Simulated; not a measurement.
The same path of AlH3O + CH4 (10 atoms, charge 0, multiplicity 1) was run 3 times with different band settings. Lost on the way: H5–C6. Made: Al1–C6, O2–H5.

Method: RKS B3LYP-D4/def2-SVP.

Relaxed end points:

```xyz
10
Properties=species:S:1:pos:R:3
Al -0.719 0.810 -1.081
O 0.864 1.398 -1.370
H -1.271 -0.426 -1.905
H -1.575 1.655 -0.064
H 0.898 -0.243 0.675
C 0.240 -0.886 1.279
H 1.498 1.019 -1.986
H 0.766 -1.827 1.494
H -0.010 -0.369 2.216
H -0.691 -1.131 0.742
```

```xyz
10
Properties=species:S:1:pos:R:3
Al -0.784 0.288 -0.459
O 1.068 1.083 -0.848
H -0.938 -0.393 -1.904
H -1.658 1.586 -0.150
H 1.738 0.879 -0.178
C -0.276 -0.872 1.065
H 1.422 0.797 -1.704
H 0.459 -1.654 0.800
H 0.132 -0.307 1.925
H -1.163 -1.405 1.453
```

Common settings: optimiser quadratic models (default); start path through a guess of the saddle point; force threshold 0.05 eV/Å; iteration limit 60; end points relaxed.

| run | movable images | climbing image | spring |
| --- | --- | --- | --- |
| 1 | 5 | yes | 5.0 eV/Å² |
| 2 | 5 | yes | 2.0 to 10.0 eV/Å², energy-weighted |
| 3 | 6 | no | 5.0 eV/Å² |

Q: What does each run give, and how far can it be trusted?

A: Run 1: converged after 12 iterations, highest image 1.422 eV above the first end. A vibrational analysis at the climbing image gives one clearly imaginary mode, 1299i cm⁻¹: a first-order saddle point.
Run 2: converged after 12 iterations, highest image 1.424 eV above the first end. Another band between the same ends (5 images) ends at a top of the same energy, where a vibrational analysis finds 1 clearly imaginary mode.
Run 3: converged after 9 iterations, highest image 1.322 eV above the first end. No image climbed, so the highest image needn't sit at the top of the path.
The orbitals stay closed-shell, which can raise the energy where a bond breaks towards radicals; this wasn't checked here.

Wall-clock times: B3LYP-D4/def2-SVP relaxation (2 runs, 10 atoms), 13 to 14 s each; B3LYP-D4/def2-SVP vibrational analysis, 51 s; B3LYP-D4/def2-SVP path search (3 runs, 10 atoms), 67 to 73 s each. They ran on 2 threads of Intel Xeon Platinum 8375C (Ice Lake). Launch command: `dft run input.yaml --threads 2 --pin off --max-ram 3072MiB --backend cpu --events-out ev --progress --plain --runs-dir out`. This isn't a like-for-like benchmark. The hosts were shared with other jobs. The program was a development build.
